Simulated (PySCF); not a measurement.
**SiH3 (silyl radical): UPBE/6-31G**

What is the vertical doublet–quartet gap of SiH3 (silyl radical) at UPBE/6-31G? 

The calculation is run with PySCF 2.14.0.

9 further runs of the same task are left out: 2 that didn't finish, 7 set aside as unsound or not needed.

## 1. Starting point

The species is SiH3 (4 atoms), meant as a doublet with charge 0. SMILES: `[SiH3]`. The coordinates come from a PBE0-D4/def2-TZVP relaxation.

Bond lengths: Si1–H2 1.486 Å, Si1–H3 1.486 Å, Si1–H4 1.486 Å. Angles: H2–Si1–H3 111.2°, H2–Si1–H4 111.2°, H3–Si1–H4 111.2°.

## 2. A single-point energy at UPBE/6-31G

Input file run.py:

```python
from pyscf import gto, dft

mol = gto.M(
    atom='Si 0.293780 -0.026900 -0.164030; H 0.559150 0.665300 1.123900; H -0.224040 -1.401650 0.060130; H -0.628890 0.763250 -1.019990',
    max_memory=1860,
    verbose=3,
    spin=1,
    basis='6-31g',
)

ks = dft.UKS(mol, xc='pbe')
ks.conv_tol = 1e-10
ks.grids.level = 5
ks.kernel()
if not ks.converged:
    ks = ks.newton().run(ks.mo_coeff, ks.mo_occ)

e_tot = ks.e_tot
print('E(%s) = %.9f' % ('PBE', e_tot))
```

On the command line:

```
$ OMP_NUM_THREADS=1 python run.py
```

Log:

```text
converged SCF energy = -291.024757758442  <S^2> = 0.75171263  2S+1 = 2.0017119
E(PBE) = -291.024757758
```

Run time: 2.7 s. Hardware: 1 thread of Arm Neoverse V1, shared host; peak memory 0.19 GiB.

## 3. The quartet

Input file run.py:

```python
from pyscf import gto, dft

mol = gto.M(
    atom='''
Si       0.293780      -0.026900      -0.164030
H        0.559150       0.665300       1.123900
H       -0.224040      -1.401650       0.060130
H       -0.628890       0.763250      -1.019990
''',
    verbose=3,
    charge=0,
    basis='6-31g',
    max_memory=1860,
    spin=3,
)

ks = dft.UKS(mol, xc='pbe')
ks.conv_tol = 1e-10
ks.grids.level = 5
ks.kernel()
if not ks.converged:
    ks = ks.newton().run(ks.mo_coeff, ks.mo_occ)

energy = ks.e_tot
print('Final energy', energy)
```

On the command line:

```
$ OMP_NUM_THREADS=1 python run.py
```

Log:

```text
WARN: HOMO 0.0265949650002301 >= LUMO -0.346867720283681

WARN: HOMO -0.0514854906793463 >= LUMO -0.33872742840717

WARN: HOMO -0.0203397820853132 >= LUMO -0.329071351532358

WARN: HOMO -0.0166145684510349 >= LUMO -0.311183530093397

WARN: HOMO -0.0180678013434509 >= LUMO -0.310405663234763

WARN: HOMO -0.0198565547720034 >= LUMO -0.30719837226194

WARN: HOMO -0.0203541053014418 >= LUMO -0.305519151055113

WARN: HOMO -0.0205437444472429 >= LUMO -0.305874707338758

WARN: HOMO -0.0205213799188474 >= LUMO -0.306019941753913

WARN: HOMO -0.0205193647720568 >= LUMO -0.305992202122054

WARN: HOMO -0.0205208041139888 >= LUMO -0.306002283904611

WARN: HOMO -0.0205204487697352 >= LUMO -0.306001581836342

WARN: HOMO -0.0205205479210026 >= LUMO -0.306002115139342

WARN: HOMO -0.0205204708975112 >= LUMO -0.306002091507398

converged SCF energy = -290.699674382299  <S^2> = 3.7511472  2S+1 = 4.0005736
Final energy -290.69967438229884
```

It took 3.6 s on 1 thread of Arm Neoverse V1, shared host; peak memory 0.19 GiB.

## 4. Results

At UPBE/6-31G:

| quantity | value |
| --- | --- |
| doublet: total energy | -291.02476 Eh |
| doublet: dipole moment | 0.09 D |
| doublet: HOMO energy (highest over α and β) | -5.28 eV |
| doublet: LUMO energy (lowest over α and β) | -3.50 eV |
| doublet: ⟨S²⟩ | 0.752 |
| quartet: total energy | -290.69967 Eh |
| quartet: dipole moment | 1.62 D |
| quartet: HOMO energy (highest over α and β) | -0.56 eV |
| quartet: ⟨S²⟩ | 3.751 |
| vertical energy of the quartet above the doublet | 8.846 eV |

**Reading.** At this shape the quartet lies 8.85 eV (854 kJ/mol) above the doublet. Mulliken charges (doublet) run from -0.06 on H2 to +0.19 on Si1; they depend strongly on the basis.
